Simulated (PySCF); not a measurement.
Isomers of C6H10, mass 82.078 u with the commonest isotopes. Method: PBE0-D3(BJ)/def2-SVP geometry optimisation, gas phase (PySCF). One conformer each, none proved a minimum here; rigid rotors.

Question: Order these by rotational constant B, smallest first.
A. `[CH3:1][C:2]1=[CH:3][CH2:4][CH2:5][CH2:6]1` with C2–C3–C4–C5 13°, C3–C4–C5–C6 -21°, C4–C5–C6–C2 21°, C1–C2–C6–C5 169°
B. `[CH3:1][CH:2]=[C:3]=[CH:4][CH2:5][CH3:6]` with C3–C4–C5–C6 118°
C. `[CH2:1]=[C:2]1[CH2:3][C@H:4]1[CH2:5][CH3:6]` with C3–C4–C5–C6 -83°
D. `[CH3:1][C@H:2]1[CH:3]=[CH:4][CH2:5][CH2:6]1` with C1–C2–C3–C4 137°, C3–C4–C5–C6 -14°, C4–C5–C6–C2 22°, C1–C2–C6–C5 -146°
E. 4-methyl-2-pentyne, `CC#CC(C)C`
F. `[CH2:1]=[CH:2][CH:3]([CH3:4])[CH:5]=[CH2:6]` with C1–C2–C3–C4 6°, C2–C3–C5–C6 -113° (3-methyl-1,4-pentadiene)

Answer: B (1318 MHz), E (1707 MHz), C (2046 MHz), F (2335 MHz), A (3046 MHz), D (3182 MHz).

Question: Order these by rotational constant A, largest first.
A. 4-methyl-2-pentyne, `CC#CC(C)C`
B. `[CH2:1]=[CH:2][CH:3]([CH3:4])[CH:5]=[CH2:6]` with C1–C2–C3–C4 6°, C2–C3–C5–C6 -113° (3-methyl-1,4-pentadiene)
C. `[CH3:1][CH:2]=[C:3]=[CH:4][CH2:5][CH3:6]` with C3–C4–C5–C6 118°
D. `[CH3:1][C:2]1=[CH:3][CH2:4][CH2:5][CH2:6]1` with C2–C3–C4–C5 13°, C3–C4–C5–C6 -21°, C4–C5–C6–C2 21°, C1–C2–C6–C5 169° (1-methylcyclopentene)
E. `[CH3:1][C@H:2]1[CH:3]=[CH:4][CH2:5][CH2:6]1` with C1–C2–C3–C4 137°, C3–C4–C5–C6 -14°, C4–C5–C6–C2 22°, C1–C2–C6–C5 -146° (3-methylcyclopentene)
F. `[CH2:1]=[C:2]1[CH2:3][C@H:4]1[CH2:5][CH3:6]` with C3–C4–C5–C6 -83°
G. `[CH2:1]=[C:2]=[CH:3][CH2:4][CH2:5][CH3:6]` with C2–C3–C4–C5 114°, C3–C4–C5–C6 178°

Answer: C (13240 MHz), G (12755 MHz), F (8743 MHz), A (7511 MHz), D (6990 MHz), E (6732 MHz), B (6115 MHz).

Question: Order these by out-of-plane moment Σ m c² = (Ia + Ib − Ic)/2, largest first.
A. `[CH3:1][C:2]1=[CH:3][CH2:4][CH2:5][CH2:6]1` with C2–C3–C4–C5 13°, C3–C4–C5–C6 -21°, C4–C5–C6–C2 21°, C1–C2–C6–C5 169°
B. ethylidenecyclobutane (`CC=C1CCC1`)
C. `[CH3:1][C@H:2]1[CH:3]=[CH:4][CH2:5][CH2:6]1` with C1–C2–C3–C4 137°, C3–C4–C5–C6 -14°, C4–C5–C6–C2 22°, C1–C2–C6–C5 -146° (3-methylcyclopentene)
D. 4-methyl-2-pentyne (`CC#CC(C)C`)
E. `[CH2:1]=[CH:2][CH:3]([CH3:4])[CH:5]=[CH2:6]` with C1–C2–C3–C4 6°, C2–C3–C5–C6 -113° (3-methyl-1,4-pentadiene)
F. `[CH2:1]=[C:2]1[CH2:3][C@H:4]1[CH2:5][CH3:6]` with C3–C4–C5–C6 -83°
G. `[CH2:1]=[C:2]=[CH:3][CH2:4][CH2:5][CH3:6]` with C2–C3–C4–C5 114°, C3–C4–C5–C6 178°
H. `[CH3:1][CH:2]=[C:3]=[CH:4][CH2:5][CH3:6]` with C3–C4–C5–C6 118° (2,3-hexadiene)

Answer: H (16.42 u·Å²), G (15.49 u·Å²), E (13.97 u·Å²), F (11.94 u·Å²), D (10.99 u·Å²), C (10.47 u·Å²), A (7.17 u·Å²), B (6.36 u·Å²).

| SMILES | point group | Ia (u·Å²) | Ib (u·Å²) | Ic (u·Å²) | κ | μa (D) | μb (D) | μc (D) |
| --- | --- | --- | --- | --- | --- | --- | --- | --- |
| CC=C=CCC | C1 | 38.17 | 383.55 | 388.88 | -1.00 | 0.03 | 0.18 | 0.13 |
| C=CC(C)C=C | C1 | 82.65 | 216.48 | 271.18 | -0.78 | 0.03 | 0.18 | 0.08 |
| C=C=CCCC | C1 | 39.62 | 376.68 | 385.32 | -0.99 | 0.47 | 0.01 | 0.00 |
| C[C@H]1C=CCC1 | C1 | 75.07 | 158.85 | 212.97 | -0.63 | 0.02 | 0.15 | 0.14 |
| C=C1C[C@H]1CC | C1 | 57.81 | 247.00 | 280.92 | -0.93 | 0.48 | 0.09 | 0.04 |
| CC1=CCCC1 | – | 72.30 | 165.89 | 223.86 | -0.67 | 0.19 | 0.21 | 0.08 |
| CC#CC(C)C | – | 67.29 | 296.07 | 341.38 | -0.92 | 0.13 | 0.00 | 0.03 |
| CC=C1CCC1 | Cs | 57.75 | 220.18 | 265.20 | -0.89 | 0.08 | 0.14 | 0.00 |

Run times: 8 timed runs behind this (PBE0-D3(BJ)/def2-SVP geometry optimisation; inputs of 16 atoms) needed 15 to 41 s of wall time each (median 25 s), on one thread of Arm Neoverse N1 or Arm Neoverse V2 (where recorded). Some hosts were shared, so the times are rough.
